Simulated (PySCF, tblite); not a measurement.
**Complex of bromine monofluoride and dimethyl ether**

A gas-phase complex of bromine monofluoride and dimethyl ether; neutral, singlet. The structure comes from a short search (6 tight-binding starts) and was relaxed by PBE0-D3(BJ)/def2-SVPD; another way of binding may lie lower. No frequency run checks that it is a minimum.

| part | name | SMILES | atoms | charge | multiplicity |
| --- | --- | --- | --- | --- | --- |
| 1 | bromine monofluoride | FBr | 1–2 | 0 | 1 |
| 2 | dimethyl ether | COC | 3–11 | 0 | 1 |

| atom | part | x (Å) | y (Å) | z (Å) |
| --- | --- | --- | --- | --- |
| Br1 | 1 | 1.054 | 0.441 | -0.012 |
| F2 | 1 | -0.314 | -0.530 | 0.694 |
| C3 | 2 | 4.062 | 1.194 | -0.463 |
| O4 | 2 | 2.816 | 1.658 | -0.937 |
| C5 | 2 | 2.721 | 1.692 | -2.345 |
| H6 | 2 | 4.255 | 0.165 | -0.808 |
| H7 | 2 | 4.024 | 1.212 | 0.631 |
| H8 | 2 | 4.867 | 1.858 | -0.817 |
| H9 | 2 | 2.857 | 0.684 | -2.772 |
| H10 | 2 | 1.722 | 2.063 | -2.597 |
| H11 | 2 | 3.484 | 2.372 | -2.755 |

Contacts between parts, classed by geometry: Br1···O4 2.333 Å (short halogen bond, 179°).

Interaction energies are complex less parts, with the parts frozen as they stand in it; counterpoise-corrected, in kcal/mol (PySCF).

(1) Give the interaction energy at each level run.

(2) What holds them together? Decompose the wB97M-D3(BJ)/def2-SVPD energy: frozen parts, their antisymmetrised product, then relaxation.

The parts were also relaxed and run alone, at the levels used for the complex: shieldings by PBE0/pcSseg-2; core levels by delta-SCF with SCAN, pcX-2 on the ionised atom and pcseg-1 elsewhere, spin-free X2C.

Values alone: F2–Br1 bond (Å): 1.776; shielding of Br1 (ppm): -1243.2; shielding of O4 (ppm): 331.6; shielding of F2 (ppm): 807.6; F2 1s core level (eV): 693.36; C3 1s core level (eV): 292.25; O4 1s core level (eV): 538.55.

(3) How do these values change when the complex forms?

Answers

(1) 
```json
{"level": "wB97M-D3(BJ)/def2-SVPD", "interaction": "-11.53", "superposition error removed": "-1.47"}
{"level": "PBE0-D3(BJ)/def2-SVPD", "interaction": "-13.80", "superposition error removed": "-1.47"}
```

(2) electrostatic -28.2, Pauli repulsion +37.0, orbital relaxation -19.8, dispersion correction -2.0 kcal/mol, which sum to the value before the counterpoise correction; the Pauli term holds the exchange-correlation of the frozen density too. Of the attraction, 56 % is electrostatic, 40 % is orbital relaxation, 4 % is dispersion correction.

(3) 
```tsv
property	alone	in the complex	change
F2–Br1 bond (Å)	1.776	1.820	+0.043
shielding of Br1 (ppm)	-1243.2	-281.9	+961.3
shielding of O4 (ppm)	331.6	308.8	-22.8
shielding of F2 (ppm)	807.6	573.2	-234.4
F2 1s core level (eV)	693.36	690.41	-2.95
C3 1s core level (eV)	292.25	293.00	+0.75
O4 1s core level (eV)	538.55	539.63	+1.09
```

Shieldings and excitations lack spin-orbit coupling, which matters at and next to atoms heavier than Zn.

The 4 runs behind this took 120 s in all, one thread each of Arm Neoverse V2 on a shared host, launched as `OMP_NUM_THREADS=1 python cluster_run.py task.json out`.
